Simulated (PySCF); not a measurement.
# H3NO: edits of the settings

Aim: run a base script for H3NO, then edit it and compare.

Method: method and basis as typed in the scripts; program: PySCF 2.14.0.

1 further run of the same task is left out (it didn't finish).

## Step 1: The system as given

H3NO: 5 atoms, charge 0, spin multiplicity 1.

Bond lengths: N1–O2 1.338 Å, N1–H3 1.034 Å, N1–H4 1.034 Å, N1–H5 1.034 Å. Angles: O2–N1–H3 113.4°, O2–N1–H4 113.4°, O2–N1–H5 113.4°, H3–N1–H4 105.2°, H3–N1–H5 105.2°, H4–N1–H5 105.2°.

Geometry (Å):

```xyz
5
H3NO
N     0.0000    0.4982    0.3525
O     0.0000   -0.5938   -0.4201
H     0.8218    0.5599    0.9774
H    -0.8218    0.5599    0.9774
H     0.0000    1.3820   -0.1845
```

## Step 2: The run that the others are compared with

Input file input.py:

```python
from pyscf import gto, scf, mcscf

mol = gto.M(
    atom='N 0 0.4982 0.3525; O 0 -0.5938 -0.4201; H 0.8218 0.5599 0.9774; H -0.8218 0.5599 0.9774; H 0 1.382 -0.1845',
    basis='ano-rcc-vdzp',
    charge=0,
    spin=0,
    symmetry=True,
    verbose=4,
)
mf = scf.RHF(mol)
mf = mf.sfx2c1e()
mf.kernel()
mc = mcscf.CASSCF(mf, 2, 2)
mc.kernel()
mc.analyze()
mf.dip_moment()
print('orbital energies (hartree):', mf.mo_energy[..., max(0, mol.nelec[1]-3):mol.nelec[0]+3].round(4))
```

Run with:

```bash
> OMP_NUM_THREADS=1 python input.py
```

The log of this run is left out.

It gives: E(SCF) = -131.080706 Eh, 9 cycles, E(CAS) − E(SCF) = -0.00090 Eh, μ = 5.67 D (of the SCF density).

## Step 3: Sto-3g (X2C off)

Edit 1 changes basis set: ano-rcc-vdzp → sto-3g; spin-free X2C: on → off.

input.py: that of step 2 with these lines changed.

```diff
@@ -4,3 +4,3 @@
     atom='N 0 0.4982 0.3525; O 0 -0.5938 -0.4201; H 0.8218 0.5599 0.9774; H -0.8218 0.5599 0.9774; H 0 1.382 -0.1845',
-    basis='ano-rcc-vdzp',
+    basis='sto-3g',
     charge=0,
@@ -11,3 +11,2 @@
 mf = scf.RHF(mol)
-mf = mf.sfx2c1e()
 mf.kernel()
```

Run with:

```bash
> OMP_NUM_THREADS=1 python input.py
```

The program printed:

```text
PySCF version 2.14.0

[INPUT] verbose = 4
[INPUT] num. atoms = 5
[INPUT] num. electrons = 18
[INPUT] charge = 0
[INPUT] spin (= nelec alpha-beta = 2S) = 0
[INPUT] symmetry True subgroup None
[INPUT] Mole.unit = angstrom
[INPUT] Symbol           X                Y                Z      unit          X                Y                Z       unit  Magmom
[INPUT]  1 N      0.000000000000   0.498200000000   0.352500000000 AA    0.000000000000   0.941461555258   0.666128458909 Bohr   0.0
[INPUT]  2 O      0.000000000000  -0.593800000000  -0.420100000000 AA    0.000000000000  -1.122119372767  -0.793873944930 Bohr   0.0
[INPUT]  3 H      0.821800000000   0.559900000000   0.977400000000 AA    1.552976929168   1.058057657144   1.847018314150 Bohr   0.0
[INPUT]  4 H     -0.821800000000   0.559900000000   0.977400000000 AA   -1.552976929168   1.058057657144   1.847018314150 Bohr   0.0
[INPUT]  5 H      0.000000000000   1.382000000000  -0.184500000000 AA    0.000000000000   2.611601504149  -0.348654469982 Bohr   0.0

nuclear repulsion = 40.2469419954527
point group symmetry = Cs
symmetry origin: [0.         0.13005515 0.09207166]
symmetry axis x: [ 0.         -0.81633384 -0.57758035]
symmetry axis y: [ 0.         -0.57758035  0.81633384]
symmetry axis z: [1. 0. 0.]
num. orbitals of irrep A' = 10
num. orbitals of irrep A" = 3
number of shells = 9
number of NR pGTOs = 39
number of NR cGTOs = 13
basis = sto-3g
ecp = {}

******** <class 'pyscf.scf.hf_symm.SymAdaptedRHF'> ********
method = SymAdaptedRHF
initial guess = minao
damping factor = 0
level_shift factor = 0
DIIS = <class 'pyscf.scf.diis.CDIIS'>
diis_start_cycle = 1
diis_space = 8
diis_damp = 0
SCF conv_tol = 1e-09
SCF conv_tol_grad = None
SCF max_cycles = 50
direct_scf = True
direct_scf_tol = 1e-13
Freeze 0 electrons in irreps []
    18 free electrons in irreps A' A"
Set gradient conv threshold to 3.16228e-05
Initial guess from minao.
init E= -129.365190388661
HOMO (A") = -0.277867153885611  LUMO (A') = 0.379250411140718  gap/eV = 17.88108
cycle= 1 E= -128.96181833565  delta_E= 0.403  |g|= 0.682  |ddm|= 2.66
HOMO (A") = 0.0100018609019502  LUMO (A') = 0.423605861897685  gap/eV = 11.25474
cycle= 2 E= -129.124569033203  delta_E= -0.163  |g|= 0.231  |ddm|= 1.38
HOMO (A") = -0.154417956839132  LUMO (A') = 0.535003249175614  gap/eV = 18.76011
cycle= 3 E= -129.143474079582  delta_E= -0.0189  |g|= 0.0577  |ddm|= 0.371
HOMO (A") = -0.185891569891632  LUMO (A') = 0.531200272911862  gap/eV = 19.51306
cycle= 4 E= -129.145702808301  delta_E= -0.00223  |g|= 0.0146  |ddm|= 0.147
HOMO (A") = -0.177756635039333  LUMO (A') = 0.531743068294144  gap/eV = 19.30647
cycle= 5 E= -129.145888121271  delta_E= -0.000185  |g|= 0.000821  |ddm|= 0.0599
HOMO (A") = -0.178069426448478  LUMO (A') = 0.531831163609034  gap/eV = 19.31738
cycle= 6 E= -129.145888366943  delta_E= -2.46e-07  |g|= 7.64e-05  |ddm|= 0.00146
HOMO (A") = -0.178093514710543  LUMO (A') = 0.531819888776381  gap/eV = 19.31773
cycle= 7 E= -129.145888369452  delta_E= -2.51e-09  |g|= 9.33e-06  |ddm|= 0.0002
HOMO (A") = -0.178091219266474  LUMO (A') = 0.531820091044694  gap/eV = 19.31767
cycle= 8 E= -129.145888369493  delta_E= -4.2e-11  |g|= 1.53e-06  |ddm|= 2.61e-05
HOMO (A") = -0.178091640351342  LUMO (A') = 0.531820026712872  gap/eV = 19.31768
Extra cycle  E= -129.145888369495  delta_E= -1.53e-12  |g|= 4.64e-07  |ddm|= 4.03e-06
converged SCF energy = -129.145888369495

******** <class 'pyscf.mcscf.mc1step_symm.SymAdaptedCASSCF'> ********
CAS (1e+1e, 2o), ncore = 8, nvir = 3
max_cycle_macro = 50
max_cycle_micro = 4
conv_tol = 1e-07
conv_tol_grad = None
orbital rotation max_stepsize = 0.02
orbital rotation threshold for CI restart = 0.01
augmented hessian ah_max_cycle = 30
augmented hessian ah_conv_tol = 1e-12
augmented hessian ah_linear dependence = 1e-14
augmented hessian ah_level shift = 1e-08
augmented hessian ah_start_tol = 2.5
augmented hessian ah_start_cycle = 3
augmented hessian ah_grad_trust_region = 3
kf_trust_region = 3
kf_interval = 4
ci_response_space = 4
ci_grad_trust_region = 3
with_dep4 0
natorb = False
canonicalization = True
sorting_mo_energy = False
ao2mo_level = 2
internal_rotation = False
******** <class 'pyscf.fci.direct_spin1_symm.FCISolver'> ********
max. cycles = 50
conv_tol = 1e-08
davidson only = False
linear dependence = 1e-12
level shift = 0.001
max iter space = 12
nroots = 1
pspace_size = 400
spin = None
CI wfn symmetry = None
Symmetries of active orbitals: A" A'
Active space CI wfn symmetry = A'
CASCI E = -129.145930843006  S^2 = 0.0000000
Set conv_tol_grad to 0.000316228
macro iter   1 (  7 JK    2 micro), CASSCF E = -129.145969476949  dE = -3.86339437e-05  S^2 = 0.0000000
               |grad[o]|=0.000329  |grad[c]|=0.00235  |ddm|=7.04e-05  |maxRot[o]|=0.0699
macro iter   2 ( 21 JK    4 micro), CASSCF E = -129.146558561276  dE = -5.89084326e-04  S^2 = 0.0000000
               |grad[o]|=0.000508  |grad[c]|=0.0148  |ddm|=0.000674  |maxRot[o]|=0.315
macro iter   3 ( 12 JK    3 micro), CASSCF E = -129.147274834059  dE = -7.16272783e-04  S^2 = 0.0000000
               |grad[o]|=0.00245  |grad[c]|=0.00269  |ddm|=0.00164  |maxRot[o]|=0.149
macro iter   4 ( 21 JK    4 micro), CASSCF E = -129.147756188312  dE = -4.81354253e-04  S^2 = 0.0000000
               |grad[o]|=0.00382  |grad[c]|=0.00654  |ddm|=0.00205  |maxRot[o]|=0.179
macro iter   5 ( 21 JK    4 micro), CASSCF E = -129.147853958177  dE = -9.77698658e-05  S^2 = 0.0000000
               |grad[o]|=0.0039  |grad[c]|=0.0057  |ddm|=0.00119  |maxRot[o]|=0.101
macro iter   6 ( 21 JK    4 micro), CASSCF E = -129.147872146581  dE = -1.81884039e-05  S^2 = 0.0000000
               |grad[o]|=0.00334  |grad[c]|=0.00549  |ddm|=0.00103  |maxRot[o]|=0.0435
macro iter   7 ( 21 JK    4 micro), CASSCF E = -129.147873845387  dE = -1.69880585e-06  S^2 = 0.0000000
               |grad[o]|=0.00317  |grad[c]|=0.00541  |ddm|=0.000993  |maxRot[o]|=0.0196
macro iter   8 ( 21 JK    4 micro), CASSCF E = -129.147871857382  dE =  1.98800470e-06  S^2 = 0.0000000
               |grad[o]|=0.00311  |grad[c]|=0.00535  |ddm|=0.000979  |maxRot[o]|=0.0177
macro iter   9 ( 21 JK    4 micro), CASSCF E = -129.148141393125  dE = -2.69535743e-04  S^2 = 0.0000000
               |grad[o]|=0.00307  |grad[c]|=0.00161  |ddm|=0.000871  |maxRot[o]|=0.0635
macro iter  10 ( 21 JK    4 micro), CASSCF E = -129.148603452741  dE = -4.62059615e-04  S^2 = 0.0000000
               |grad[o]|=0.00323  |grad[c]|=0.00245  |ddm|=0.00052  |maxRot[o]|=0.0875
macro iter  11 ( 12 JK    3 micro), CASSCF E = -129.148641276904  dE = -3.78241632e-05  S^2 = 0.0000000
               |grad[o]|=0.00314  |grad[c]|=0.000365  |ddm|=8.98e-05  |maxRot[o]|=0.0074
macro iter  12 ( 21 JK    4 micro), CASSCF E = -129.148641673125  dE = -3.96221168e-07  S^2 = 0.0000000
               |grad[o]|=0.00284  |grad[c]|=0.003  |ddm|=0.000618  |maxRot[o]|=0.000648
macro iter  13 ( 21 JK    4 micro), CASSCF E = -129.148641769397  dE = -9.62719753e-08  S^2 = 0.0000000
               |grad[o]|=0.00276  |grad[c]|=0.0032  |ddm|=0.000655  |maxRot[o]|=0.000841
macro iter  14 ( 21 JK    4 micro), CASSCF E = -129.148850042232  dE = -2.08272835e-04  S^2 = 0.0000000
               |grad[o]|=0.00274  |grad[c]|=0.000893  |ddm|=0.000598  |maxRot[o]|=0.0445
macro iter  15 ( 12 JK    3 micro), CASSCF E = -129.149161772594  dE = -3.11730362e-04  S^2 = 0.0000000
               |grad[o]|=0.00255  |grad[c]|=0.000162  |ddm|=0.000551  |maxRot[o]|=0.079
macro iter  16 ( 21 JK    4 micro), CASSCF E = -129.149162136224  dE = -3.63629539e-07  S^2 = 0.0000000
               |grad[o]|=0.00204  |grad[c]|=0.00112  |ddm|=0.000233  |maxRot[o]|=0.00112
macro iter  17 ( 11 JK    2 micro), CASSCF E = -129.149162165303  dE = -2.90794731e-08  S^2 = 0.0000000
               |grad[o]|=0.00191  |grad[c]|=0.00116  |ddm|=8.53e-07  |maxRot[o]|=0.000196
macro iter  18 ( 14 JK    3 micro), CASSCF E = -129.149259447461  dE = -9.72821580e-05  S^2 = 0.0000000
               |grad[o]|=0.0019  |grad[c]|=0.000207  |ddm|=0.000141  |maxRot[o]|=0.0307
macro iter  19 ( 11 JK    3 micro), CASSCF E = -129.149302280193  dE = -4.28327322e-05  S^2 = 0.0000000
               |grad[o]|=0.00165  |grad[c]|=9.81e-05  |ddm|=5.49e-05  |maxRot[o]|=0.0152
macro iter  20 ( 11 JK    2 micro), CASSCF E = -129.149302289801  dE = -9.60801572e-09  S^2 = 0.0000000
               |grad[o]|=0.00151  |grad[c]|=0.000515  |ddm|=2.84e-07  |maxRot[o]|=7.25e-05
macro iter  21 ( 25 JK    4 micro), CASSCF E = -129.149403486505  dE = -1.01196703e-04  S^2 = 0.0000000
               |grad[o]|=0.00151  |grad[c]|=0.000202  |ddm|=5.91e-05  |maxRot[o]|=0.0427
macro iter  22 ( 11 JK    2 micro), CASSCF E = -129.149403505313  dE = -1.88084073e-08  S^2 = 0.0000000
               |grad[o]|=0.00115  |grad[c]|=0.000111  |ddm|=7.42e-07  |maxRot[o]|=0.000176
macro iter  23 ( 19 JK    3 micro), CASSCF E = -129.149474521664  dE = -7.10163507e-05  S^2 = 0.0000000
               |grad[o]|=0.00114  |grad[c]|=0.000356  |ddm|=2.26e-05  |maxRot[o]|=0.0416
macro iter  24 ( 11 JK    2 micro), CASSCF E = -129.149474517785  dE =  3.87862542e-09  S^2 = 0.0000000
               |grad[o]|=0.000773  |grad[c]|=0.000107  |ddm|=3.23e-07  |maxRot[o]|=0.000129
macro iter  25 ( 18 JK    3 micro), CASSCF E = -129.149510082459  dE = -3.55646737e-05  S^2 = 0.0000000
               |grad[o]|=0.000776  |grad[c]|=0.000264  |ddm|=2.47e-05  |maxRot[o]|=0.0313
macro iter  26 ( 11 JK    2 micro), CASSCF E = -129.149510076360  dE =  6.09938411e-09  S^2 = 0.0000000
               |grad[o]|=0.000498  |grad[c]|=0.000228  |ddm|=6.37e-07  |maxRot[o]|=5.33e-05
macro iter  27 ( 15 JK    3 micro), CASSCF E = -129.149523744155  dE = -1.36677957e-05  S^2 = 0.0000000
               |grad[o]|=0.000507  |grad[c]|=0.000104  |ddm|=2.84e-05  |maxRot[o]|=0.018
macro iter  28 ( 11 JK    2 micro), CASSCF E = -129.149523740469  dE =  3.68612518e-09  S^2 = 0.0000000
               |grad[o]|=0.000346  |grad[c]|=0.000285  |ddm|=5.23e-07  |maxRot[o]|=3.88e-05
macro iter  29 ( 19 JK    3 micro), CASSCF E = -129.149528952581  dE = -5.21211140e-06  S^2 = 0.0000000
               |grad[o]|=0.000354  |grad[c]|=0.000115  |ddm|=1.87e-05  |maxRot[o]|=0.0095
macro iter  30 ( 11 JK    2 micro), CASSCF E = -129.149528951095  dE =  1.48617119e-09  S^2 = 0.0000000
               |grad[o]|=0.000271  |grad[c]|=0.000313  |ddm|=2.49e-07  |maxRot[o]|=1.72e-05
1-step CASSCF converged in  30 macro (493 JK  95 micro) steps
CASSCF canonicalization
Density matrix diagonal elements [1.99481627 0.00518373]
CASSCF energy = -129.149528951095
CASCI E = -129.149528951095  E(CI) = -1.65678865422834  S^2 = 0.0000000
Natural occ [1.99481627 0.00518373]
Natural orbital (expansion on meta-Lowdin AOs) in CAS space
               #1        #2
0 N 1s           0.00000  -0.00649
0 N 2s          -0.00000   0.43346
0 N 2px         -0.67687   0.00000
0 N 2py          0.00000   0.03733
0 N 2pz         -0.00000   0.45981
1 O 1s           0.00000  -0.00026
1 O 2s           0.00000   0.03227
1 O 2px          0.32592   0.00000
1 O 2py          0.00000   0.04429
1 O 2pz         -0.00000  -0.08709
2 H 1s          -0.46670  -0.54213
3 H 1s           0.46670  -0.54213
4 H 1s          -0.00000  -0.02939
<mo_coeff-mcscf|mo_coeff-hf>  1      1        1.00000000
<mo_coeff-mcscf|mo_coeff-hf>  2      2        1.00000000
<mo_coeff-mcscf|mo_coeff-hf>  3      3        0.99999741
<mo_coeff-mcscf|mo_coeff-hf>  4      4        0.99999705
<mo_coeff-mcscf|mo_coeff-hf>  5      5        0.99999745
<mo_coeff-mcscf|mo_coeff-hf>  6      6        0.51190995
<mo_coeff-mcscf|mo_coeff-hf>  6      9        0.85903778
<mo_coeff-mcscf|mo_coeff-hf>  7      7        0.99999909
<mo_coeff-mcscf|mo_coeff-hf>  8      8        0.99999815
<mo_coeff-mcscf|mo_coeff-hf>  9      6       -0.85903271
<mo_coeff-mcscf|mo_coeff-hf>  9      9        0.51189852
<mo_coeff-mcscf|mo_coeff-hf>  10     10       0.83059729
<mo_coeff-mcscf|mo_coeff-hf>  10     12       0.55599183
<mo_coeff-mcscf|mo_coeff-hf>  11     11       0.99998750
<mo_coeff-mcscf|mo_coeff-hf>  12     10      -0.55639171
<mo_coeff-mcscf|mo_coeff-hf>  12     12       0.83090397
<mo_coeff-mcscf|mo_coeff-hf>  13     13       0.99950197
** Largest CI components **
  [alpha occ-orbitals] [beta occ-orbitals]            CI coefficient
  [0]                  [0]                            -0.998703226984
 ** Mulliken pop on meta-lowdin orthogonal AOs  **
 ** Mulliken pop  **
pop of  0 N 1s            1.99986
pop of  0 N 2s            1.28380
pop of  0 N 2px           1.17520
pop of  0 N 2py           1.26202
pop of  0 N 2pz           1.22862
pop of  1 O 1s            1.99995
pop of  1 O 2s            1.89890
pop of  1 O 2px           1.93525
pop of  1 O 2py           1.12117
pop of  1 O 2pz           1.52996
pop of  2 H 1s            0.85573
pop of  3 H 1s            0.85573
pop of  4 H 1s            0.85381
 ** Mulliken atomic charges  **
charge of    0N =      0.05050
charge of    1O =     -0.48523
charge of    2H =      0.14427
charge of    3H =      0.14427
charge of    4H =      0.14619
Mulliken spin population analysis on meta-Lowdin AOs:
 ** Mulliken pop on meta-lowdin orthogonal AOs  **
 ** Mulliken pop  **
pop of  0 N 1s            0.00000
pop of  0 N 2s            0.00000
pop of  0 N 2px           0.00000
pop of  0 N 2py           0.00000
pop of  0 N 2pz           0.00000
pop of  1 O 1s            0.00000
pop of  1 O 2s            0.00000
pop of  1 O 2px           0.00000
pop of  1 O 2py           0.00000
pop of  1 O 2pz           0.00000
pop of  2 H 1s            0.00000
pop of  3 H 1s            0.00000
pop of  4 H 1s            0.00000
 ** Mulliken atomic charges  **
charge of    0N =      7.00000
charge of    1O =      8.00000
charge of    2H =      1.00000
charge of    3H =      1.00000
charge of    4H =      1.00000
spop of 0 N 1s          0.00000
spop of 0 N 2s          0.00000
spop of 0 N 2px         0.00000
spop of 0 N 2py         0.00000
spop of 0 N 2pz         0.00000
spop of 1 O 1s          0.00000
spop of 1 O 2s          0.00000
spop of 1 O 2px         0.00000
spop of 1 O 2py         0.00000
spop of 1 O 2pz         0.00000
spop of 2 H 1s          0.00000
spop of 3 H 1s          0.00000
spop of 4 H 1s          0.00000
Mulliken atomic spins:
spin of  0N =      0.00000
spin of  1O =      0.00000
spin of  2H =      0.00000
spin of  3H =      0.00000
spin of  4H =      0.00000
Dipole moment(X, Y, Z, Debye): -0.00000,  3.86427,  2.73410
orbital energies (hartree): [-0.4469 -0.1781 -0.1781  0.5318  0.5951  0.5952]
```

Wall time 2.7 s (1 thread of Arm Neoverse N1, shared host).

Outcome: E(SCF) = -129.145888 Eh, 8 cycles, E(CAS) − E(SCF) = -0.00364 Eh, μ = 4.73 D (of the SCF density).

Natural occupations of the active orbitals: 1.99, 0.01. All lie within 0.1 of a whole number.

(Continued in part 2 of 2.)
